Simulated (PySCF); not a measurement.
Molecule: SMILES C[C@H](Cl)CO, C$_{3}$H$_{7}$ClO.

Geometry:
| atom | x (Å) | y (Å) | z (Å) |
| --- | --- | --- | --- |
| C1 | 1.026 | -0.589 | -0.772 |
| C2 | 0.188 | -0.432 | 0.474 |
| Cl3 | -1.105 | -1.710 | 0.494 |
| C4 | -0.509 | 0.917 | 0.580 |
| O5 | -1.356 | 1.172 | -0.497 |
| H6 | 0.418 | -0.383 | -1.664 |
| H7 | 1.858 | 0.133 | -0.749 |
| H8 | 1.445 | -1.602 | -0.847 |
| H9 | 0.780 | -0.613 | 1.383 |
| H10 | 0.266 | 1.702 | 0.583 |
| H11 | -1.035 | 0.972 | 1.553 |
| H12 | -1.975 | 0.431 | -0.539 |

Spin–spin couplings on one PBE0-D3(BJ)/def2-SVP geometry, PySCF 2.14.0 with density-fitted response routines, gas phase, non-relativistic, equivalent pairs averaged (without the spin–dipole term); isotopes ¹³C, ¹H, ¹⁷O; basis pcJ-1.

Question: How do the couplings (Hz) change with the functional? Times are CPU seconds on shared hosts with different chips, so compare them loosely.

Answer: 
| functional | functions | ¹J(C2,H9) | ¹J(C4,H11) | ¹J(C4,H10) | ¹J(C1,H6) | ¹J(O5,H12) | ¹J(C2,C4) | ¹J(C1,C2) | core-s |
| --- | --- | --- | --- | --- | --- | --- | --- | --- | --- |
| HF | 209 | 190.1 | 183.5 | 177.2 | 163.8 | -104.4 | 70.0 | 68.1 | 13 |
| LDA | 209 | 119.3 | 114.4 | 110.5 | 103.6 | -59.8 | 19.9 | 24.0 | 14 |
| PBE | 209 | 141.3 | 136.7 | 133.5 | 124.3 | -60.9 | 29.7 | 33.3 | 19 |
| KT2 | 209 | 149.6 | 145.1 | 141.2 | 130.7 | -59.2 | 20.6 | 24.3 | 20 |
| B3LYP | 209 | 155.1 | 150.3 | 145.7 | 136.2 | -71.7 | 37.0 | 39.6 | 34 |
| PBE0 | 209 | 147.1 | 142.2 | 138.1 | 128.3 | -68.9 | 35.7 | 37.9 | 18 |
| B97-2 | 209 | 139.8 | 135.8 | 131.7 | 122.5 | -69.2 | 34.8 | 37.2 | 19 |
| BHandHLYP | 209 | 167.5 | 162.3 | 156.8 | 146.3 | -83.8 | 47.1 | 48.2 | 19 |
| CAM-B3LYP | 209 | 153.1 | 148.1 | 143.2 | 133.6 | -73.1 | 37.4 | 39.7 | 25 |

Hardware for the timed runs behind this: one thread of Intel Xeon Platinum 8375C (where recorded). Some machines were shared with other jobs.
